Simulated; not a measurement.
A geometry optimisation was started from the structure below. BH3 (intended: SMILES B), all coordinates scaled by 1.25.

```xyz
4

B      0.0002    -0.0001     0.0000
H     -1.4077    -0.0967    -0.3545
H      0.5079    -0.7139     1.1619
H      0.8997     0.8108    -0.8074
```
Charge 0, spin multiplicity 1.

### Question
Where does a relaxation with frozen-core CCSD(T)/def2-TZVP, restricted take it?

### Answer
After 6 energy evaluations the energy has fallen by 39.2 kcal/mol and the intended bonds are there. Against the start: Newly counted as bonds: B1–H2 (1.46 → 1.19 Å), B1–H3 (1.46 → 1.19 Å), B1–H4 (1.46 → 1.19 Å). The end point (D3h): minimum.

Final geometry:
```xyz
4

B      0.0000     0.0000     0.0000
H     -1.1542    -0.0792    -0.2908
H      0.4167    -0.5851     0.9524
H      0.7376     0.6644    -0.6616
```

Bonds are judged by distance (1.2 times the sum of covalent radii, 1.32 for bridging hydrogen, 1.5 where pieces are held stiffly; atoms across a flat four-ring of two O, N, S or halogen bridges, and doubly bridged s-block atoms, are not joined).
